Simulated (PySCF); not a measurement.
**Bonding in `C/C(Cl)=C\[O-]`**

C3H4ClO (charge -1).
SMILES with atom numbers: `[CH3:1]/[C:2]([Cl:3])=[CH:4]\[O-:5]` (hydrogens: H6, H7, H8 on C1; H9 on C4)

Geometry (PBE0-D3(BJ)/def2-SVP, Å), atoms numbered from 1 in this order:
```
atom  x, y, z in Å
C1    -1.1598    0.0031    0.0244
C2     0.2669    0.4013    0.0448
Cl3    0.5887    2.1357    0.3098
C4     1.3311   -0.4725   -0.1139
O5     1.2857   -1.7117   -0.3016
H6    -1.7030    0.2069    0.9728
H7    -1.1601   -1.0865   -0.1464
H8    -1.7550    0.4825   -0.7830
H9     2.3325    0.0531   -0.0573
```

Bond orders from the PBE0/pcSseg-1 density (PySCF). Isolated species at its PBE0-D3(BJ)/def2-SVP geometry, gas phase. The pcSseg-1 basis has no diffuse functions, a weakness for an anion. The HOMO energy is positive at this level (+0.27 eV), so the outermost electrons may be held by the finite basis alone.

(1) Where do the orders between heavy atoms depart from those drawn in the SMILES?

(2) Set the Mayer orders of the bonds between heavy atoms beside their lengths.

Results:

(1) The largest departure is 0.691, at C4–O5 (drawn single, 1.691). Drawn single, order above 1.12: C4–O5 (1.691). Drawn single, order below 0.88: C2–Cl3 (0.856). Drawn double or triple, more than 0.30 short of the drawn order: C2–C4 (1.466). The SMILES, with its formal charges, is one Lewis structure only.

(2) 
```
  bond  drawn as  length (Å)  Mayer order
 C1–C2    single       1.481        1.044
C2–Cl3    single       1.784        0.856
 C2–C4    double       1.386        1.466
 C4–O5    single       1.254        1.691
```

By pair of heavy elements: C–C: lowest C1–C2 (1.044, 1.481 Å), highest C2–C4 (1.466, 1.386 Å).

Task: And the bonds to hydrogen?

Result: C–H: 0.92 to 0.96 (4 bonds).

Task: Sum the orders of all bonds at each heavy atom with more than one neighbour and set the sums beside the valence in the SMILES.

Result: C1 3.905 (drawn 4), C2 3.366 (drawn 4), C4 4.076 (drawn 4). Orders between atoms that aren't bonded are not in these sums.

Mayer orders depend on the basis set.

Cost: the PBE0/pcSseg-1 NMR shielding run behind this (9 atoms in its input) took 9 s on one thread (processor not recorded).
